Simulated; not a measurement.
A run for the program: R-B97M-V/def2-TZVPPD on CH3F (SMILES CF). Files ending in .json are basis or fitting sets from the Basis Set Exchange.

Input:
```yaml
crystal:
  periodic: [false, false, false]
  atoms:
    - {symbol: C, position_ang: [-0.01680679, 0.31774711, 3.50778987]}
    - {symbol: F, position_ang: [0.52163379, -0.74388604, 2.77745260]}
    - {symbol: H, position_ang: [0.80414017, 0.89192888, 3.93736109]}
    - {symbol: H, position_ang: [-0.60481034, 0.93756225, 2.83113148]}
    - {symbol: H, position_ang: [-0.64765985, -0.09133875, 4.29693803]}
basis:
  gaussian:
    orbitals: def2-TZVPPD.json
hamiltonian:
  xc: {name: B97M-V}
scf: {lower_state_search: off}
```

It printed:

```
WARN dft: RAYON_NUM_THREADS=2 ignored (pool sized by the plan → 2); use --threads N
Functional definition: B97M-V
these checks for a lower state are left out or cut short: stability, starts, cluster_reference, orbital_swaps, neighbouring_geometries, increment
integrals: 0.03 GiB planned
548 factors; their error is unknown
mean field: 0.37 GiB planned
mean field evaluation 1: about -3800.6422 eV, gradient 3.4e1 eV
mean field evaluation 2: about -3799.7621 eV, gradient 4.0e1 eV
mean field evaluation 4: about -3803.1960 eV, gradient 2.5e0 eV
mean field evaluation 8: about -3803.1886 eV, gradient 3.7e-2 eV
mean field evaluation 16: about -3803.1886 eV, gradient 3.4e-6 eV
mean field -3803.18863776 eV, -139.7646045439 hartree, gradient 3.4e-6 eV, S^2 0.000000; 0 other end points of the search recorded, 0 dependent functions left out
reference -3803.18869297 eV, -139.7646065729 hartree; 9, 9 occupied and 119, 119 virtual orbitals, 548 factors
Total energy: -3803.18869297 eV, -139.7646065729 hartree
Checks for a lower state left out: stability, starts, cluster_reference, orbital_swaps, neighbouring_geometries, increment
```

Self-consistency was reached.

Cost: around 1.6 core-seconds (rough).
